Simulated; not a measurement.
# Molecular dynamics of C₂HFS

input.yaml

```yaml
crystal:
  periodic: [false, false, false]
  atoms:
    - { symbol: F, position_ang: [1.52536, -1.527439, 1.38192] }
    - { symbol: C, position_ang: [0.71549, -0.840385, 0.566176] }
    - { symbol: C, position_ang: [-0.103096, -0.170224, -0.055943] }
    - { symbol: S, position_ang: [-1.232734, 0.585837, -1.12298] }
    - { symbol: H, position_ang: [-0.85512, 1.878512, -0.810574] }
basis:
  gaussian: { orbitals: STO-3G }
hamiltonian:
  xc: revpbe
md:
  timestep: 0.5
  n_steps: 150
  ensemble: nvt_langevin
  temperature: 1000.0
  initial_velocities: maxwell_boltzmann
  seed: 206872
  friction: 0.02
scf:
  lower_state_search: "off"
```

Command:

```bash
$ dft run input.yaml --threads 1 --pin off --max-ram 2048MiB --backend cpu --events-out ev --progress --plain --runs-dir out
```

It starts from a relaxed structure.

Output, in part (one step line in 2, the closing report, with atoms numbered from 0):

```
md step     0: t =     0.00 fs  T =   800.0 K  F+E_penalty+E_count = -15451.47098954 eV  E_kin = 0.517040 eV  (13 SCF iters)
md step     2: t =     1.00 fs  T =   700.2 K  F+E_penalty+E_count = -15451.45749131 eV  E_kin = 0.452541 eV  (20 SCF iters)
md step     4: t =     2.00 fs  T =   655.5 K  F+E_penalty+E_count = -15451.42384697 eV  E_kin = 0.423625 eV  (20 SCF iters)
md step     6: t =     3.00 fs  T =   669.2 K  F+E_penalty+E_count = -15451.38739612 eV  E_kin = 0.432473 eV  (21 SCF iters)
md step     8: t =     4.00 fs  T =   648.7 K  F+E_penalty+E_count = -15451.36277449 eV  E_kin = 0.419246 eV  (21 SCF iters)
md step    10: t =     5.00 fs  T =   613.9 K  F+E_penalty+E_count = -15451.35559639 eV  E_kin = 0.396764 eV  (21 SCF iters)
md step    12: t =     6.00 fs  T =   667.2 K  F+E_penalty+E_count = -15451.35321014 eV  E_kin = 0.431231 eV  (21 SCF iters)
md step    14: t =     7.00 fs  T =   669.3 K  F+E_penalty+E_count = -15451.33494342 eV  E_kin = 0.432558 eV  (21 SCF iters)
md step    16: t =     8.00 fs  T =   619.1 K  F+E_penalty+E_count = -15451.30412418 eV  E_kin = 0.400101 eV  (21 SCF iters)
md step    18: t =     9.00 fs  T =   694.4 K  F+E_penalty+E_count = -15451.28447635 eV  E_kin = 0.448812 eV  (21 SCF iters)
md step    20: t =    10.00 fs  T =   665.6 K  F+E_penalty+E_count = -15451.29555943 eV  E_kin = 0.430161 eV  (21 SCF iters)
md step    22: t =    11.00 fs  T =   784.4 K  F+E_penalty+E_count = -15451.30956369 eV  E_kin = 0.506955 eV  (21 SCF iters)
md step    24: t =    12.00 fs  T =   864.0 K  F+E_penalty+E_count = -15451.30293008 eV  E_kin = 0.558384 eV  (20 SCF iters)
md step    26: t =    13.00 fs  T =   737.2 K  F+E_penalty+E_count = -15451.27332010 eV  E_kin = 0.476452 eV  (20 SCF iters)
md step    28: t =    14.00 fs  T =   721.9 K  F+E_penalty+E_count = -15451.23964603 eV  E_kin = 0.466541 eV  (21 SCF iters)
md step    30: t =    15.00 fs  T =   749.1 K  F+E_penalty+E_count = -15451.22075915 eV  E_kin = 0.484158 eV  (21 SCF iters)
md step    32: t =    16.00 fs  T =   887.7 K  F+E_penalty+E_count = -15451.23055901 eV  E_kin = 0.573726 eV  (21 SCF iters)
md step    34: t =    17.00 fs  T =   938.8 K  F+E_penalty+E_count = -15451.25101824 eV  E_kin = 0.606717 eV  (21 SCF iters)
md step    36: t =    18.00 fs  T =   863.1 K  F+E_penalty+E_count = -15451.26350691 eV  E_kin = 0.557798 eV  (21 SCF iters)
md step    38: t =    19.00 fs  T =   650.7 K  F+E_penalty+E_count = -15451.26661825 eV  E_kin = 0.420527 eV  (21 SCF iters)
md step    40: t =    20.00 fs  T =   831.4 K  F+E_penalty+E_count = -15451.26217052 eV  E_kin = 0.537329 eV  (21 SCF iters)
md step    42: t =    21.00 fs  T =   850.3 K  F+E_penalty+E_count = -15451.26096514 eV  E_kin = 0.549577 eV  (20 SCF iters)
md step    44: t =    22.00 fs  T =   797.8 K  F+E_penalty+E_count = -15451.26756477 eV  E_kin = 0.515625 eV  (20 SCF iters)
md step    46: t =    23.00 fs  T =   712.3 K  F+E_penalty+E_count = -15451.27759951 eV  E_kin = 0.460361 eV  (20 SCF iters)
md step    48: t =    24.00 fs  T =   646.9 K  F+E_penalty+E_count = -15451.28833708 eV  E_kin = 0.418096 eV  (21 SCF iters)
md step    50: t =    25.00 fs  T =   749.3 K  F+E_penalty+E_count = -15451.29653623 eV  E_kin = 0.484250 eV  (21 SCF iters)
md step    52: t =    26.00 fs  T =   775.3 K  F+E_penalty+E_count = -15451.30748358 eV  E_kin = 0.501056 eV  (21 SCF iters)
md step    54: t =    27.00 fs  T =   892.7 K  F+E_penalty+E_count = -15451.31442723 eV  E_kin = 0.576938 eV  (21 SCF iters)
md step    56: t =    28.00 fs  T =   836.2 K  F+E_penalty+E_count = -15451.31272920 eV  E_kin = 0.540440 eV  (21 SCF iters)
md step    58: t =    29.00 fs  T =   752.5 K  F+E_penalty+E_count = -15451.30920906 eV  E_kin = 0.486360 eV  (21 SCF iters)
md step    60: t =    30.00 fs  T =   801.3 K  F+E_penalty+E_count = -15451.31221995 eV  E_kin = 0.517890 eV  (21 SCF iters)
md step    62: t =    31.00 fs  T =   715.6 K  F+E_penalty+E_count = -15451.31183932 eV  E_kin = 0.462506 eV  (20 SCF iters)
md step    64: t =    32.00 fs  T =   630.4 K  F+E_penalty+E_count = -15451.30129776 eV  E_kin = 0.407436 eV  (21 SCF iters)
md step    66: t =    33.00 fs  T =   651.8 K  F+E_penalty+E_count = -15451.29099142 eV  E_kin = 0.421246 eV  (21 SCF iters)
md step    68: t =    34.00 fs  T =   647.9 K  F+E_penalty+E_count = -15451.28033046 eV  E_kin = 0.418718 eV  (21 SCF iters)
md step    70: t =    35.00 fs  T =   625.1 K  F+E_penalty+E_count = -15451.26330421 eV  E_kin = 0.404033 eV  (21 SCF iters)
md step    72: t =    36.00 fs  T =   579.1 K  F+E_penalty+E_count = -15451.24819432 eV  E_kin = 0.374284 eV  (21 SCF iters)
md step    74: t =    37.00 fs  T =   575.1 K  F+E_penalty+E_count = -15451.23733916 eV  E_kin = 0.371674 eV  (21 SCF iters)
md step    76: t =    38.00 fs  T =   603.0 K  F+E_penalty+E_count = -15451.23312471 eV  E_kin = 0.389708 eV  (21 SCF iters)
md step    78: t =    39.00 fs  T =   545.7 K  F+E_penalty+E_count = -15451.24181965 eV  E_kin = 0.352658 eV  (20 SCF iters)
md step    80: t =    40.00 fs  T =   739.2 K  F+E_penalty+E_count = -15451.25404829 eV  E_kin = 0.477724 eV  (21 SCF iters)
md step    82: t =    41.00 fs  T =   758.6 K  F+E_penalty+E_count = -15451.26171879 eV  E_kin = 0.490265 eV  (20 SCF iters)
md step    84: t =    42.00 fs  T =   710.2 K  F+E_penalty+E_count = -15451.26286426 eV  E_kin = 0.459012 eV  (20 SCF iters)
md step    86: t =    43.00 fs  T =   640.6 K  F+E_penalty+E_count = -15451.25694179 eV  E_kin = 0.414021 eV  (20 SCF iters)
md step    88: t =    44.00 fs  T =   533.0 K  F+E_penalty+E_count = -15451.25125473 eV  E_kin = 0.344470 eV  (20 SCF iters)
md step    90: t =    45.00 fs  T =   552.2 K  F+E_penalty+E_count = -15451.23357990 eV  E_kin = 0.356908 eV  (20 SCF iters)
md step    92: t =    46.00 fs  T =   450.2 K  F+E_penalty+E_count = -15451.19595615 eV  E_kin = 0.290996 eV  (20 SCF iters)
md step    94: t =    47.00 fs  T =   406.3 K  F+E_penalty+E_count = -15451.14297223 eV  E_kin = 0.262608 eV  (20 SCF iters)
md step    96: t =    48.00 fs  T =   325.4 K  F+E_penalty+E_count = -15451.08130202 eV  E_kin = 0.210307 eV  (21 SCF iters)
md step    98: t =    49.00 fs  T =   294.7 K  F+E_penalty+E_count = -15451.03424307 eV  E_kin = 0.190487 eV  (21 SCF iters)
md step   100: t =    50.00 fs  T =   166.7 K  F+E_penalty+E_count = -15451.01265465 eV  E_kin = 0.107719 eV  (14 SCF iters)
md step   102: t =    51.00 fs  T =   256.4 K  F+E_penalty+E_count = -15451.02195613 eV  E_kin = 0.165696 eV  (21 SCF iters)
md step   104: t =    52.00 fs  T =   152.0 K  F+E_penalty+E_count = -15451.03374488 eV  E_kin = 0.098228 eV  (21 SCF iters)
md step   106: t =    53.00 fs  T =   173.1 K  F+E_penalty+E_count = -15451.04740836 eV  E_kin = 0.111862 eV  (21 SCF iters)
md step   108: t =    54.00 fs  T =   227.6 K  F+E_penalty+E_count = -15451.06511980 eV  E_kin = 0.147083 eV  (21 SCF iters)
md step   110: t =    55.00 fs  T =   286.1 K  F+E_penalty+E_count = -15451.09004091 eV  E_kin = 0.184930 eV  (21 SCF iters)
md step   112: t =    56.00 fs  T =   435.1 K  F+E_penalty+E_count = -15451.13115677 eV  E_kin = 0.281219 eV  (21 SCF iters)
md step   114: t =    57.00 fs  T =   515.6 K  F+E_penalty+E_count = -15451.18514575 eV  E_kin = 0.333240 eV  (20 SCF iters)
md step   116: t =    58.00 fs  T =   548.2 K  F+E_penalty+E_count = -15451.22320924 eV  E_kin = 0.354331 eV  (20 SCF iters)
md step   118: t =    59.00 fs  T =   514.3 K  F+E_penalty+E_count = -15451.22766068 eV  E_kin = 0.332415 eV  (20 SCF iters)
md step   120: t =    60.00 fs  T =   421.5 K  F+E_penalty+E_count = -15451.21180996 eV  E_kin = 0.272389 eV  (20 SCF iters)
md step   122: t =    61.00 fs  T =   447.7 K  F+E_penalty+E_count = -15451.19227222 eV  E_kin = 0.289332 eV  (20 SCF iters)
md step   124: t =    62.00 fs  T =   465.3 K  F+E_penalty+E_count = -15451.17769337 eV  E_kin = 0.300722 eV  (20 SCF iters)
md step   126: t =    63.00 fs  T =   434.4 K  F+E_penalty+E_count = -15451.17484103 eV  E_kin = 0.280780 eV  (20 SCF iters)
md step   128: t =    64.00 fs  T =   546.3 K  F+E_penalty+E_count = -15451.16651643 eV  E_kin = 0.353042 eV  (20 SCF iters)
md step   130: t =    65.00 fs  T =   595.8 K  F+E_penalty+E_count = -15451.13993369 eV  E_kin = 0.385085 eV  (20 SCF iters)
md step   132: t =    66.00 fs  T =   479.3 K  F+E_penalty+E_count = -15451.11164920 eV  E_kin = 0.309755 eV  (21 SCF iters)
md step   134: t =    67.00 fs  T =   472.6 K  F+E_penalty+E_count = -15451.11016575 eV  E_kin = 0.305444 eV  (21 SCF iters)
md step   136: t =    68.00 fs  T =   591.6 K  F+E_penalty+E_count = -15451.15450657 eV  E_kin = 0.382357 eV  (21 SCF iters)
md step   138: t =    69.00 fs  T =   564.9 K  F+E_penalty+E_count = -15451.19963288 eV  E_kin = 0.365096 eV  (20 SCF iters)
md step   140: t =    70.00 fs  T =   490.4 K  F+E_penalty+E_count = -15451.21546403 eV  E_kin = 0.316969 eV  (20 SCF iters)
md step   142: t =    71.00 fs  T =   426.8 K  F+E_penalty+E_count = -15451.21618607 eV  E_kin = 0.275834 eV  (21 SCF iters)
md step   144: t =    72.00 fs  T =   483.5 K  F+E_penalty+E_count = -15451.21428271 eV  E_kin = 0.312470 eV  (20 SCF iters)
md step   146: t =    73.00 fs  T =   467.9 K  F+E_penalty+E_count = -15451.23681890 eV  E_kin = 0.302384 eV  (20 SCF iters)
md step   148: t =    74.00 fs  T =   507.6 K  F+E_penalty+E_count = -15451.26703287 eV  E_kin = 0.328036 eV  (20 SCF iters)
md step   150: t =    75.00 fs  T =   609.0 K  F+E_penalty+E_count = -15451.31899440 eV  E_kin = 0.393604 eV  (20 SCF iters)
Total energy: -15451.31901021 eV, -567.8255003451 hartree
Atom 0 at     1.445906    -1.661434     1.179173 Å, force     0.509000    -0.678307     0.254227 eV/Å
Atom 1 at     0.872101    -1.010783     0.168544 Å, force    -0.246998     0.467707     0.088532 eV/Å
Atom 2 at    -0.026136    -0.354338    -0.366632 Å, force    -0.846325     0.881548    -0.690869 eV/Å
Atom 3 at    -0.995416     0.815153    -1.256369 Å, force     0.895054    -0.049597     1.079385 eV/Å
Atom 4 at    -0.643452     1.867291    -0.368867 Å, force    -0.310730    -0.621351    -0.731275 eV/Å
Dipole moment:    -0.025029     0.198571     0.059682 e Å
```

All steps were run. The mean temperature of the second half is 53 % below the set value. A run of 0.075 ps of so small a system gives no equilibrium averages. Limits of this set-up: minimal basis.

The same pairs are bonded in the first frame and the last. Pairs count as bonded within 1.25 times the sum of covalent radii (0.12 Å more for H–H).

Last frame:

```xyz
5
Properties=species:S:1:pos:R:3
F 1.446 -1.661 1.179
C 0.872 -1.011 0.169
C -0.026 -0.354 -0.367
S -0.995 0.815 -1.256
H -0.643 1.867 -0.369
```

Time of the run: 84 s on 1 thread of Arm Neoverse V1, with other jobs on the host, peak memory 0.07 GiB.
